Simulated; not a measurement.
Program: an electronic-structure code.

Input:

```yaml
crystal:
  periodic: [false, false, false]
  atoms:
    - { symbol: Si, position_ang: [0.402983, 0.035852, -0.155039] }
    - { symbol: H, position_ang: [0.38178, -0.134366, 1.334989] }
    - { symbol: H, position_ang: [1.841438, 0.001546, -0.593254] }
    - { symbol: H, position_ang: [-0.18905, 1.348046, -0.553107] }
    - { symbol: H, position_ang: [-0.30676, -1.106717, -0.813729] }
    - { symbol: O, position_ang: [-2.571918, 0.035857, 0.91777] }
    - { symbol: H, position_ang: [-2.617925, -0.935424, 0.806445] }
    - { symbol: H, position_ang: [-2.202747, 0.125507, 1.819724] }
basis:
  gaussian: { orbitals: def2-SVP }
hamiltonian:
  xc: blyp
neb:
  order_check: false
  images: 0
  f_tol: 0.05
  max_iterations: 8
  climbing: false
  final_atoms:
    - { symbol: Si, position_ang: [-0.14446528, -0.05901754, -0.83697685] }
    - { symbol: H, position_ang: [-1.43431676, 0.42418442, 3.51798373] }
    - { symbol: H, position_ang: [1.18361473, -0.5947575, -0.37497259] }
    - { symbol: H, position_ang: [-0.03979889, 1.412771, -1.06942275] }
    - { symbol: H, position_ang: [-0.49564772, -0.74889317, -2.12719174] }
    - { symbol: O, position_ang: [-1.35649747, -0.25005577, 0.32586464] }
    - { symbol: H, position_ang: [-1.56867248, -1.16788236, 0.57467977] }
    - { symbol: H, position_ang: [-1.40641513, 0.35395193, 2.7538348] }
  initial_path:
    images:
      - { positions_ang: [[0.402983, 0.035852, -0.155039], [0.38178, -0.134366, 1.334989], [1.841438, 0.001546, -0.593254], [-0.18905, 1.348046, -0.553107], [-0.30676, -1.106717, -0.813729], [-2.571918, 0.035857, 0.91777], [-2.617925, -0.935424, 0.806445], [-2.202747, 0.125507, 1.819724]] }
      - { positions_ang: [[0.24319318, 0.02293535, -0.08997908], [0.22136157, -0.07328421, 1.52795628], [1.65936424, 0.00611162, -0.54048045], [-0.38920351, 1.28251438, -0.53066608], [-0.45067263, -1.14338671, -0.67914186], [-2.29639536, 0.01767887, 0.79400085], [-2.53671697, -0.82093252, 0.49807241], [-1.71312951, 0.07866422, 1.78403693]] }
      - { positions_ang: [[0.08340337, 0.01001871, -0.02491915], [0.06094313, -0.01220241, 1.72092355], [1.47729048, 0.01067724, -0.4877069], [-0.58935703, 1.21698276, -0.50822515], [-0.59458527, -1.18005643, -0.54455472], [-2.02087272, -0.00049926, 0.6702317], [-2.45550895, -0.70644105, 0.18969982], [-1.22351202, 0.03182145, 1.74834986]] }
      - { positions_ang: [[-0.02608629, -0.0089552, -0.16130672], [-0.30227622, 0.09950767, 2.1575225], [1.34572582, -0.10858346, -0.44405062], [-0.55950681, 1.22992776, -0.6114883], [-0.63236281, -1.10849166, -0.80724727], [-1.77778861, -0.05768182, 0.55185063], [-2.24565844, -0.75293272, 0.14334677], [-1.06424565, 0.07751043, 1.93517202]] }
      - { positions_ang: [[-0.08527578, -0.03398637, -0.49914178], [-0.86829649, 0.26184604, 2.83775311], [1.26467028, -0.35167048, -0.4095116], [-0.29965285, 1.32134938, -0.84045553], [-0.56400527, -0.92869241, -1.46721951], [-1.56714304, -0.1538688, 0.43885763], [-1.90716546, -0.96040754, 0.35901327], [-1.23533039, 0.21573118, 2.34450341]] }
      - { positions_ang: [[-0.14446528, -0.05901754, -0.83697685], [-1.43431676, 0.42418442, 3.51798373], [1.18361473, -0.5947575, -0.37497259], [-0.03979889, 1.412771, -1.06942275], [-0.49564772, -0.74889317, -2.12719174], [-1.35649747, -0.25005577, 0.32586464], [-1.56867248, -1.16788236, 0.57467977], [-1.40641513, 0.35395193, 2.7538348]] }
```

Launched with:

```bash
$ dft run input.yaml --threads 1 --pin off --max-ram 2048MiB --backend cpu --events-out ev --progress --plain --runs-dir out
```

Problem. Does this input run?

Solution. The input was rejected before any iteration.

```
Error: 2 input errors — fix all and re-run
  1. invalid value for `neb.images`: must be ≥ 1; got 0
  2. invalid value for `neb.initial_path`: its number of entries is 6 where neb.images is 0 — a listed band holds both endpoints and every movable image in path order, neb.images + 2 = 2 entries, and is never re-spaced: set neb.images to 4, or list 2 entries
```

The BLYP/def2-SVP path search behind this (8 atoms in its input) lasted 0.03 s of wall time on one thread of Arm Neoverse V1. The host was shared, and the program was a development build.
